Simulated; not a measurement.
Input (PBE0/def2-SVP):

Input:
```yaml
crystal:
  periodic: [false, false, false]
  atoms:
    - {symbol: O, position_ang: [-1.05124578, -0.53895713, -0.04517009]}
    - {symbol: C, position_ang: [0.22159526, 0.58565329, 0.00865797]}
    - {symbol: O, position_ang: [1.25638181, 0.13571604, 0.12856953]}
    - {symbol: H, position_ang: [-0.77813459, -1.47076695, -0.15085754]}
    - {symbol: H, position_ang: [-0.30730441, 1.53440276, -0.05254589]}
    - {symbol: H, position_ang: [-1.88522068, -0.35162684, -0.51573992]}
basis:
  gaussian:
    orbitals: def2-SVP
hamiltonian:
  xc: {name: PBE0}
total_charge: 1
```

Output:

```
Functional definition: PBE0
integrals: 0.01 GiB planned
618 factors; their error is unknown
mean field: 0.12 GiB planned
mean field evaluation 1: about -5150.9972 eV, gradient 7.8e1 eV
mean field evaluation 2: about -5137.3130 eV, gradient 1.2e2 eV
mean field evaluation 4: about -5161.1485 eV, gradient 7.9e0 eV
mean field evaluation 8: about -5161.2550 eV, gradient 2.4e-1 eV
mean field -5161.26589113 eV, -189.6730230674 hartree, gradient 4.1e-5 eV, S^2 0.000000; 0 other end points of the search recorded, 0 dependent functions left out
reference -5161.26590619 eV, -189.6730236208 hartree; 12, 12 occupied and 45, 45 virtual orbitals, 618 factors
Total energy: -5161.26590619 eV, -189.6730236208 hartree
```
